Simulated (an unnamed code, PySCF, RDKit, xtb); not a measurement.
**Which structure has the formula C2H6S2?**

Given the formula C2H6S2 and nothing else, which arrangement of the atoms is the most stable in the gas at 400 K, and what are its properties?

The funnel: GFN2-xTB relaxations, single points with a density functional, relaxations at B3LYP-D3(BJ)/def2-SVP, harmonic vibrations, and a last energy at a higher level. All values are calculated.

4 further runs of the same task are left out: 4 set aside as unsound or not needed.

### 1 Possible bonding patterns

All bonding patterns within simple valence rules are listed by program: one Lewis structure each, at most two rings and one unusual centre or charged pair. O–O, O–halogen and N–halogen bonds and N–N–N chains are not drawn. That gives 29 candidates.

c040 CS(C)=S; c064 C[S@@H]1CS1; c065 C/C=[SH]/S; c077 CC(S)S; c130 CC1[SH]=[SH]1; c140 C/[SH]=C/S; c146 C#[SH]=[SH]C; c168 C1C[SH]=[SH]1; c170 C#[S@H](C)S; c259 C=[SH](=C)S; c268 CSSC; c269 SCCS; c315 C=[SH]SC; c335 C1[S@H]2C[S@@H]12; c355 C/C=[SH]\S; c381 C=[SH]CS; c409 C=[SH][SH]=C; c439 C=[S@@H]1=[SH]C1; c440 C=[S@](C)S; c471 C[S@@]1=[SH]C1; c603 C=S=[SH]C; c641 C=[S@H](C)=S; c724 C/[SH]=C\S; c804 CSCS; c811 CC[SH]=S; c851 CCSS; c864 C1[S@H]2C[S@H]12; c957 C[S@@H]1C=[SH]1; c963 S[SH]1CC1.

Candidates are built by distance geometry, with a force field where one applies, in up to four conformers (letters a to d). 1 start with atoms placed at random is added, to find patterns that the rules miss.

### 2 Search with GFN2-xTB

All 40 starts are relaxed the same way. One of them, c983 (atoms placed at random), in full:

File start.xyz:

```xyz
10
c983
C      0.780460     0.156430    -1.281520
C     -1.136140    -0.223250    -0.180090
S      0.682900    -0.467700     0.269080
S     -0.776530     2.191170     0.289900
H      0.895780     0.082770    -2.446050
H      1.896200    -0.046520    -0.990990
H      0.474770     2.121580     0.935240
H     -0.126630     0.496350     0.800440
H      1.208170     0.088920     1.484740
H      1.474300     1.097320    -1.570970
```

Started as:

```console
$ xtb start.xyz --gfn 2 --opt
```

Log (excerpt; [...] marks lines left out):

```text
* xtb version 6.7.1
[...]
          :  # basis functions                  34          :
[...]
          :  # electrons                        26          :
[...]
          :  Hamiltonian                  GFN2-xTB          :
[...]
          :  net charge                          0          :
          :  unpaired electrons                  0          :
[...]
   *** convergence criteria satisfied after 16 iterations ***
[...]
   *** GEOMETRY OPTIMIZATION CONVERGED AFTER 32 ITERATIONS ***
[...]
   *** convergence criteria satisfied after 3 iterations ***
[...]
         ::                     SUMMARY                     ::
         :::::::::::::::::::::::::::::::::::::::::::::::::::::
         :: total energy             -13.722419170805 Eh    ::
         :: gradient norm              0.000485069280 Eh/a0 ::
         :: HOMO-LUMO gap              3.087256650705 eV    ::
         ::.................................................::
         :: SCC energy               -13.837756515006 Eh    ::
         :: -> isotropic ES            0.011111036503 Eh    ::
         :: -> anisotropic ES          0.000203549627 Eh    ::
         :: -> anisotropic XC          0.006732406193 Eh    ::
         :: -> dispersion             -0.006520685937 Eh    ::
         :: repulsion energy           0.115337344201 Eh    ::
         :: add. restraining           0.000000000000 Eh    ::
         :: total charge              -0.000000000000 e     ::
         :::::::::::::::::::::::::::::::::::::::::::::::::::::
[...]
        13        2.0000           -0.3429369              -9.3318 (HOMO)
        14                         -0.2294823              -6.2445 (LUMO)
[...]
     #   Z          covCN         q      C6AA      α(0)
     1   6          3.743    -0.087    22.235     6.727
     2   6          2.872    -0.092    30.299     9.023
     3  16          3.014     0.040   139.442    19.875
     4  16          2.050    -0.336   155.701    21.001
     5   1          0.925     0.074     2.043     2.235
     6   1          0.925     0.061     2.188     2.313
     7   1          0.922     0.134     1.505     1.919
     8   1          0.926     0.016     2.789     2.612
     9   1          0.915     0.103     1.755     2.072
    10   1          0.925     0.086     1.918     2.166
[...]
     #   Z sym  total        # sym  WBO       # sym  WBO       # sym  WBO
 ---------------------------------------------------------------------------
     1   6      3.971 --     6      0.982     5      0.980    10      0.971
                             3      0.950
     2   6      3.484 --     3      1.291     4      1.076     8      0.961
     3  16      3.236 --     2      1.291     1      0.950     9      0.875
     4  16      2.140 --     2      1.076     7      0.953
     5   1      0.995 --     1      0.980
     6   1      0.996 --     1      0.982
     7   1      0.982 --     4      0.953
     8   1      1.000 --     2      0.961
     9   1      0.989 --     3      0.875
    10   1      0.993 --     1      0.971
 ---------------------------------------------------------------------------
[...]
molecular dipole:
                 x           y           z       tot (Debye)
 q only:        1.050      -0.841      -0.057
   full:        1.154      -0.674       0.246       3.455
molecular quadrupole (traceless):
[...]
          | TOTAL ENERGY              -13.722419170805 Eh   |
          | GRADIENT NORM               0.000485069280 Eh/α |
          | HOMO-LUMO GAP               3.087256650705 eV   |
           -------------------------------------------------
[...]
```

### 3 The minima found

40 of the 40 relaxations converged; 6 ended on a minimum already found. 34 distinct structures remain, the lowest 22 here:

| label | start | SMILES after | spin | energy (kcal/mol) | note |
| --- | --- | --- | --- | --- | --- |
| c851a | drawn | CCSS | singlet | 0.0 |  |
| c851b | drawn | CCSS | singlet | 1.3 |  |
| c268a | drawn | CSSC | singlet | 3.0 |  |
| c269a | drawn | SCCS | singlet | 15.1 |  |
| c077a | drawn | CC(S)S | singlet | 15.4 |  |
| c269b | drawn | SCCS | singlet | 15.7 |  |
| c130a | drawn | CC(S)S | singlet | 16.2 | bonds changed |
| c269c | drawn | SCCS | singlet | 16.3 |  |
| c471a | drawn | CSCS | singlet | 18.1 | bonds changed |
| c040a | drawn | CS(C)=S | singlet | 19.5 |  |
| c804c | drawn | CSCS | singlet | 19.6 |  |
| c804b | drawn | CSCS | singlet | 21.0 |  |
| c811c | drawn | CC[SH]=S | singlet | 21.1 |  |
| c811a | drawn | CC[SH]=S | singlet | 21.9 |  |
| c811b | drawn | CC[SH]=S | singlet | 22.2 |  |
| c381b | drawn | C=S.CS | singlet | 45.6 | fell apart |
| c603a | drawn | C=S.CS | singlet | 47.7 | fell apart |
| c065a | drawn | C/C=[SH]/S | singlet | 48.6 |  |
| c355a | drawn | C/C=[SH]\S | singlet | 50.6 |  |
| c440a | drawn | C=[S@](C)S | singlet | 51.3 |  |
| c315a | drawn | C=[SH]SC | singlet | 57.3 |  |
| c963a | drawn | S[SH]1CC1 | singlet | 65.0 |  |

### 4 Second filter: single points

A choice of the minima (the low ones first, few conformers of a pattern, up to a cap) and the lowest that fell apart get a single point at r2SCAN-D4/def2-SVP on the tight-binding geometry, and one at HF/STO-3G for comparison. The lowest singlets are also tried as triplets at the same geometry (label ending in t). Within 25 kcal/mol but not screened, among others: c269c, c804b, c811b. The first, c851a:

File input.yaml:

```yaml
crystal:
  periodic: [false, false, false]
  atoms:
    - {symbol: C, position_ang: [0.306517, -0.217705, -0.629514]}
    - {symbol: C, position_ang: [0.628334, 1.079588, -1.339980]}
    - {symbol: S, position_ang: [-0.343161, 1.293748, -2.881950]}
    - {symbol: S, position_ang: [-2.233585, 1.569989, -2.175920]}
    - {symbol: H, position_ang: [-0.730360, -0.225397, -0.297171]}
    - {symbol: H, position_ang: [0.945999, -0.328741, 0.243794]}
    - {symbol: H, position_ang: [0.469088, -1.066271, -1.290856]}
    - {symbol: H, position_ang: [1.662435, 1.104255, -1.681663]}
    - {symbol: H, position_ang: [0.435148, 1.946751, -0.709917]}
    - {symbol: H, position_ang: [-2.664801, 0.301745, -2.244875]}
basis:
  gaussian:
    orbitals: def2-SVP
scf:
  lower_state_search: "off"
hamiltonian:
  xc: r2scan
  dispersion: d4
```

Started as:

```console
$ dft run input.yaml --threads 2 --pin off --max-ram 4350MiB --events-out events.jsonl --progress --plain --runs-dir runs
```

Log (excerpt; [...] marks lines left out):

```text
Warning: RAYON_NUM_THREADS=2 ignored (pool sized by the plan → 2); use --threads N
Functional definition: r2SCAN
  name "r2SCAN"
[...]
1074 factors; their error is unknown
[...]
mean field -23831.54441209 eV, -875.7931035433 hartree, gradient 3.1e-6 eV, S^2 0.000000; 0 other end points of the search recorded, 0 dependent functions left out
reference -23831.54442080 eV, -875.7931038635 hartree; 25, 25 occupied and 69, 69 virtual orbitals, 1074 factors
Total energy: -23831.59919205 eV, -875.7951166698 hartree
Checks for a lower state left out: stability, starts, cluster_reference, orbital_swaps, neighbouring_geometries, increment
```

Wall time 1.5 s (2 threads of Arm Neoverse V2, shared host).

Relative energies in kcal/mol, each column from its lowest structure that stays in one piece:

| label | SMILES | spin | GFN2-xTB | HF/STO-3G | r2SCAN-D4/def2-SVP |
| --- | --- | --- | --- | --- | --- |
| c851a | CCSS | singlet | 0.0 | 3.8 | 0.0 |
| c851b | CCSS | singlet | 1.3 | 4.0 | 1.2 |
| c268a | CSSC | singlet | 3.0 | 0.0 | 2.2 |
| c269a | SCCS | singlet | 15.1 | 12.2 | 3.1 |
| c077a | CC(S)S | singlet | 15.4 | 11.9 | 4.3 |
| c130a | CC(S)S | singlet | 16.2 | 11.9 | 4.6 |
| c269b | SCCS | singlet | 15.7 | 11.7 | 5.4 |
| c471a | CSCS | singlet | 18.1 | 6.0 | 6.3 |
| c804c | CSCS | singlet | 19.6 | 7.0 | 7.8 |
| c040a | CS(C)=S | singlet | 19.5 | 66.5 | 20.1 |
| c811c | CC[SH]=S | singlet | 21.1 | 73.1 | 23.5 |
| c811a | CC[SH]=S | singlet | 21.9 | 73.7 | 25.2 |
| c381b | C=S.CS | singlet | 45.6 | 68.0 | 32.1 |
| c851at | CCSS | triplet | – | – | 97.6 |
| c268at | CSSC | triplet | – | – | 104.7 |

### 5 Third filter: density-functional geometries

6 candidates are relaxed at B3LYP-D3(BJ)/def2-SVP (chosen among the lowest in one piece). The first, c851a:

input.yaml, as its differences from that of step 4:

```diff
@@ -16,6 +16,9 @@
     orbitals: def2-SVP
+total_charge: 0
+hamiltonian:
+  xc: {name: B3LYP}
+  dispersion: d3bj
 scf:
   lower_state_search: "off"
-hamiltonian:
-  xc: r2scan
-  dispersion: d4
+relax:
+  f_tol: 0.003
```

Started as:

```console
$ dft run input.yaml --threads 2 --pin off --max-ram 4350MiB --events-out events.jsonl --progress --plain --runs-dir runs
```

Log (excerpt; [...] marks lines left out):

```text
Warning: RAYON_NUM_THREADS=2 ignored (pool sized by the plan → 2); use --threads N
[...]
Functional definition: B3LYP
  name "B3LYP"
[...]
1011 factors; integrals over basis functions are off by at most 2.8e-4 eV
[...]
mean field -23835.32367011 eV, -875.9319887140 hartree, gradient 6.1e-6 eV, S^2 0.000000; 0 other end points of the search recorded, 0 dependent functions left out
[...]
reference -23835.32388336 eV, -875.9319965507 hartree; 25, 25 occupied and 69, 69 virtual orbitals, 1011 factors
relax step   1: F+E_penalty+E_count = -23835.75300116 eV  Δ(F+E_penalty+E_count) = +0.000e0 eV  max|allowed force component| = 8.071e-1 eV/Å  Δτ_max = 0.0000 Å  (15 SCF iters, accepted)
[...]
relax step   7: F+E_penalty+E_count = -23835.80805312 eV  Δ(F+E_penalty+E_count) = -2.004e-5 eV  max|allowed force component| = 4.554e-3 eV/Å  Δτ_max = 0.0044 Å  (13 SCF iters, accepted)
[...]
Atom 1 at     0.627441     1.079035    -1.349275 Å, force     0.000013    -0.000164    -0.000649 eV/Å
Atom 2 at    -0.326366     1.346960    -2.898456 Å, force     0.000934    -0.000420     0.001304 eV/Å
Atom 3 at    -2.281693     1.575656    -2.191794 Å, force    -0.000397    -0.000178    -0.000209 eV/Å
Atom 4 at    -0.748317    -0.234320    -0.311123 Å, force    -0.000274    -0.000010    -0.000088 eV/Å
Atom 5 at     0.929553    -0.326867     0.274132 Å, force    -0.000113     0.000224    -0.000036 eV/Å
Atom 6 at     0.482962    -1.090524    -1.279311 Å, force    -0.000286     0.000229    -0.000311 eV/Å
Atom 7 at     1.673521     1.099965    -1.700351 Å, force    -0.000295    -0.000052    -0.000443 eV/Å
Atom 8 at     0.480131     1.954758    -0.698999 Å, force     0.000007     0.000180     0.000371 eV/Å
Atom 9 at    -2.667577     0.273376    -2.224107 Å, force     0.000153     0.000030     0.000142 eV/Å
Dipole moment:     0.131277    -0.236836     0.252458 e Å
Checks for a lower state left out: stability, starts, cluster_reference, orbital_swaps, neighbouring_geometries, increment
```

Run time: 10 s. Hardware: 2 threads of Arm Neoverse V2, shared host.

Energy change by step (eV): 0.0000, -0.0417, -0.0513, -0.0541, -0.0550, -0.0550, -0.0551, -0.0551.

After the run. Bond lengths: C1–C2 1.520 Å, C2–S3 1.839 Å, S3–S4 2.092 Å, C1–H5 1.101 Å, C1–H6 1.102 Å, C1–H7 1.101 Å, C2–H8 1.104 Å, C2–H9 1.101 Å, S4–H10 1.359 Å. Some angles: C1–C2–S3 114.5°, C2–S3–S4 102.5°, C1–C2–H8 111.6°, C1–C2–H9 111.8°, S3–C2–H8 102.8°, S3–C2–H9 108.2°, C2–C1–H5 110.5°, C2–C1–H6 110.6°, C2–C1–H7 111.2°, S3–S4–H10 98.8°.

### 6 After refinement

| label | spin | r2SCAN-D4/def2-SVP (kcal/mol) | B3LYP-D3(BJ)/def2-SVP, relaxed (kcal/mol) | time |
| --- | --- | --- | --- | --- |
| c851a | singlet | 0.0 | 0.0 | 10 s |
| c851b | singlet | 1.2 | 1.4 | 12 s |
| c268a | singlet | 2.2 | 2.3 | 7.5 s |
| c269a | singlet | 3.1 | 3.6 | 8.7 s |
| c077a | singlet | 4.3 | 4.7 | 9 s |
| c130a | singlet | 4.6 | 5.5 | 7.8 s |

c851a: Bond lengths: C1–C2 1.520 Å, C2–S3 1.839 Å, S3–S4 2.092 Å, C1–H5 1.101 Å, C1–H6 1.102 Å, C1–H7 1.101 Å, C2–H8 1.104 Å, C2–H9 1.101 Å, S4–H10 1.359 Å. Some angles: C1–C2–S3 114.5°, C2–S3–S4 102.5°, C1–C2–H8 111.6°, C1–C2–H9 111.8°, S3–C2–H8 102.8°, S3–C2–H9 108.2°, C2–C1–H5 110.5°, C2–C1–H6 110.6°, C2–C1–H7 111.2°, S3–S4–H10 98.8°.

c851b: Bond lengths: C1–C2 1.524 Å, C2–S3 1.843 Å, S3–S4 2.088 Å, C1–H5 1.102 Å, C1–H6 1.101 Å, C1–H7 1.102 Å, C2–H8 1.100 Å, C2–H9 1.101 Å, S4–H10 1.360 Å. Some angles: C1–C2–S3 109.0°, C2–S3–S4 102.2°, C1–C2–H8 111.5°, C1–C2–H9 111.3°, S3–C2–H8 108.2°, S3–C2–H9 108.4°, C2–C1–H5 110.1°, C2–C1–H6 111.3°, C2–C1–H7 111.4°, S3–S4–H10 98.6°.

c268a: Bond lengths: C1–S3 1.829 Å, C2–S4 1.829 Å, S3–S4 2.080 Å, C1–H5 1.099 Å, C1–H6 1.099 Å, C1–H7 1.101 Å, C2–H8 1.099 Å, C2–H9 1.101 Å, C2–H10 1.099 Å. Some angles: C1–S3–S4 102.2°, C2–S4–S3 102.2°, S3–C1–H5 110.7°, S3–C1–H6 111.3°, S3–C1–H7 106.2°, S4–C2–H8 110.7°, S4–C2–H9 106.2°, S4–C2–H10 111.3°, H5–C1–H6 110.1°, H5–C1–H7 109.4°.

c269a: Bond lengths: C1–C2 1.525 Å, C1–S3 1.834 Å, C2–S4 1.834 Å, S3–H5 1.353 Å, C1–H6 1.100 Å, C1–H7 1.102 Å, C2–H8 1.102 Å, C2–H9 1.100 Å, S4–H10 1.353 Å. Some angles: C1–C2–S4 114.8°, C2–C1–S3 114.8°, C1–C2–H8 109.4°, C1–C2–H9 110.8°, S4–C2–H8 104.6°, S4–C2–H9 109.1°, C2–C1–H6 110.8°, C2–C1–H7 109.4°, S3–C1–H6 109.1°, S3–C1–H7 104.6°.

### 7 Vibrations and thermal terms

The lowest few in one piece go on as finalists (c077a, c130a drop out). Harmonic vibrations at B3LYP-D3(BJ)/def2-SVP test each finalist and give the zero-point energy and the thermal terms. The first, c851a:

File input.yaml:

```yaml
crystal:
  periodic: [false, false, false]
  atoms:
    - {symbol: C, position_ang: [0.305960, -0.220076, -0.628768]}
    - {symbol: C, position_ang: [0.627441, 1.079035, -1.349275]}
    - {symbol: S, position_ang: [-0.326366, 1.346960, -2.898456]}
    - {symbol: S, position_ang: [-2.281693, 1.575656, -2.191794]}
    - {symbol: H, position_ang: [-0.748317, -0.234320, -0.311123]}
    - {symbol: H, position_ang: [0.929553, -0.326867, 0.274132]}
    - {symbol: H, position_ang: [0.482962, -1.090524, -1.279311]}
    - {symbol: H, position_ang: [1.673521, 1.099965, -1.700351]}
    - {symbol: H, position_ang: [0.480131, 1.954758, -0.698999]}
    - {symbol: H, position_ang: [-2.667577, 0.273376, -2.224107]}
basis:
  gaussian: {orbitals: def2-SVP}
hamiltonian: {xc: {name: B3LYP}, dispersion: d3bj}
scf: {lower_state_search: "off"}
phonons: {}
```

Started as:

```console
$ dft run input.yaml --threads 2 --pin off --max-ram 4350MiB --events-out events.jsonl --progress --plain --runs-dir runs
```

Log (excerpt; [...] marks lines left out):

```text
Warning: RAYON_NUM_THREADS=2 ignored (pool sized by the plan → 2); use --threads N
[... 2 set-up lines as earlier in the session ...]
[...]
1011 factors; integrals over basis functions are off by at most 3.0e-4 eV
[...]
mean field -23835.38457310 eV, -875.9342268574 hartree, gradient 6.5e-6 eV, S^2 0.000000; 0 other end points of the search recorded, 0 dependent functions left out
[...]
reference -23835.38478785 eV, -875.9342347493 hartree; 25, 25 occupied and 69, 69 virtual orbitals, 1011 factors
[...]
1011 factors; integrals over basis functions are off by at most 3.0e-4 eV
mean field -23835.38444189 eV, -875.9342220358 hartree, gradient 1.3e-6 eV, S^2 0.000000; 0 other end points of the search recorded, 0 dependent functions left out
[...]
reference -23835.38465666 eV, -875.9342299283 hartree; 25, 25 occupied and 69, 69 virtual orbitals, 1011 factors
[...]
Atom 3 at    -2.281693     1.575656    -2.191794 Å, force    -0.000389    -0.000179    -0.000209 eV/Å
Atom 4 at    -0.748317    -0.234320    -0.311123 Å, force    -0.000287    -0.000017    -0.000077 eV/Å
Atom 5 at     0.929553    -0.326867     0.274132 Å, force    -0.000120     0.000223    -0.000045 eV/Å
Atom 6 at     0.482962    -1.090524    -1.279311 Å, force    -0.000290     0.000220    -0.000319 eV/Å
Atom 7 at     1.673521     1.099965    -1.700351 Å, force    -0.000285    -0.000051    -0.000445 eV/Å
Atom 8 at     0.480131     1.954758    -0.698999 Å, force     0.000002     0.000194     0.000379 eV/Å
Atom 9 at    -2.667577     0.273376    -2.224107 Å, force     0.000158     0.000036     0.000140 eV/Å
Dipole moment:     0.131276    -0.236835     0.252458 e Å
Vibrations: 101.93 201.05 267.98 331.44 367.94 478.49 637.54 765.69 871.15 980.28 1038.24 1073.10 1257.36 1280.43 1391.35 1438.53 1462.02 1478.13 2613.04 3031.00 3046.09 3105.42 3111.89 3128.84 cm⁻¹, zero-point energy 2.074189 eV
Checks for a lower state left out: stability, starts, cluster_reference, orbital_swaps, neighbouring_geometries, increment
```

It took 67 s on 2 threads of Arm Neoverse V2, shared host.

### 8 Zero-point energy and free-energy terms

At 400 K and 1 atm, ideal gas, rigid rotor and harmonic oscillator:

| label | SMILES | spin | point group | lowest mode (cm⁻¹) | zero-point (kcal/mol) | G − E (kcal/mol) |
| --- | --- | --- | --- | --- | --- | --- |
| c851a | CCSS | singlet | C1 | 102 | 47.8 | 20.4 |
| c851b | CCSS | singlet | C1 | 68 | 47.7 | 19.9 |
| c268a | CSSC | singlet | C2 | 98 | 48.2 | 20.5 |
| c269a | SCCS | singlet | C2 | 130 | 46.9 | 20.2 |

Chiral structures get −RT ln 2 for their mirror image.

### 9 Energies at the top level

Single points at CCSD(T)/def2-SVP + MP2/def2-TZVPP - MP2/def2-SVP on the refined geometries decide the order.

c851a, CCSD(T)/def2-SVP:

input.yaml, as its differences from that of step 7:

```diff
@@ -14,5 +14,6 @@
 basis:
-  gaussian: {orbitals: def2-SVP}
-hamiltonian: {xc: {name: B3LYP}, dispersion: d3bj}
-scf: {lower_state_search: "off"}
-phonons: {}
+  gaussian:
+    orbitals: def2-SVP
+correlation:
+  method: ccsd_t
+  frozen_orbitals: {C: 1, H: 0, S: 5}
```

Started as:

```console
$ dft run input.yaml --threads 2 --pin off --max-ram 4350MiB --events-out events.jsonl --progress --plain --runs-dir runs
```

Log (excerpt; [...] marks lines left out):

```text
Warning: RAYON_NUM_THREADS=2 ignored (pool sized by the plan → 2); use --threads N
Functional definition: HF
  name "HF"
[...]
929 factors; integrals over basis functions are off by at most 1.3e-3 eV
[...]
mean field -23782.15086608 eV, -873.9779242076 hartree, gradient 1.9e-6 eV, S^2 0.000000; 0 other end points of the search recorded, 0 dependent functions left out
12 core orbitals not correlated: weight in the atoms' cores, before any rotation towards them, 1.000 or more for the frozen orbitals, at most 0.000 for the correlated occupied ones
reference -23782.15086608 eV, -873.9779242076 hartree; 13, 13 occupied and 69, 69 virtual orbitals, 929 factors
second order -15.04174138 eV of doubles, -0.00000000 eV of singles
cycle   1  -16.11457790 eV  change    -1.1e0 eV  update   8.5e-2
[...]
cycle   9  -16.63577998 eV  change    1.1e-5 eV  update   1.3e-5
perturbative correction -0.50957669 eV, -0.0187265981 hartree
Total energy: -23799.29622275 eV, -874.6080044438 hartree
```

Wall time 3.6 s (2 threads of Arm Neoverse V2, shared host).

### 10 c851a at MP2/def2-TZVPP

File input.yaml:

```yaml
crystal:
  periodic: [false, false, false]
  atoms:
    - symbol: C
      position_ang: [0.305960, -0.220076, -0.628768]
    - symbol: C
      position_ang: [0.627441, 1.079035, -1.349275]
    - symbol: S
      position_ang: [-0.326366, 1.346960, -2.898456]
    - symbol: S
      position_ang: [-2.281693, 1.575656, -2.191794]
    - symbol: H
      position_ang: [-0.748317, -0.234320, -0.311123]
    - symbol: H
      position_ang: [0.929553, -0.326867, 0.274132]
    - symbol: H
      position_ang: [0.482962, -1.090524, -1.279311]
    - symbol: H
      position_ang: [1.673521, 1.099965, -1.700351]
    - symbol: H
      position_ang: [0.480131, 1.954758, -0.698999]
    - symbol: H
      position_ang: [-2.667577, 0.273376, -2.224107]
basis:
  gaussian: {orbitals: def2-TZVPP}
correlation: {method: mp2, frozen_orbitals: {C: 1, H: 0, S: 5}}
magnetization: {spin_polarized: false, initial_magnetization: 0}
```

Started as:

```console
$ dft run input.yaml --threads 2 --pin off --max-ram 4350MiB --events-out events.jsonl --progress --plain --runs-dir runs
```

Log:

```text
Warning: RAYON_NUM_THREADS=2 ignored (pool sized by the plan → 2); use --threads N
[... 2 set-up lines as earlier in the session ...]
  exchange = exact_x
  correlation = 0
1315 factors; integrals over basis functions are off by at most 1.0e-3 eV
mean field evaluation 1: about -23789.4325 eV, gradient 2.8e1 eV
mean field evaluation 2: about -23789.7020 eV, gradient 2.8e1 eV
mean field evaluation 4: about -23792.1267 eV, gradient 3.6e0 eV
mean field evaluation 8: about -23792.1806 eV, gradient 2.3e-1 eV
mean field -23792.18090958 eV, -874.3465215077 hartree, gradient 2.7e-6 eV, S^2 0.000000; 0 other end points of the search recorded, 0 dependent functions left out
12 core orbitals not correlated: weight in the atoms' cores, before any rotation towards them, 1.000 or more for the frozen orbitals, at most 0.000 for the correlated occupied ones
reference -23792.18090958 eV, -874.3465215077 hartree; 13, 13 occupied and 205, 205 virtual orbitals, 1315 factors
second order -19.29520621 eV of doubles, -0.00000000 eV of singles
Total energy: -23811.47611579 eV, -875.0556072570 hartree
```

Run time: 3.6 s. Hardware: 2 threads of Arm Neoverse V2, shared host.

(Continued in part 2 of 2.)
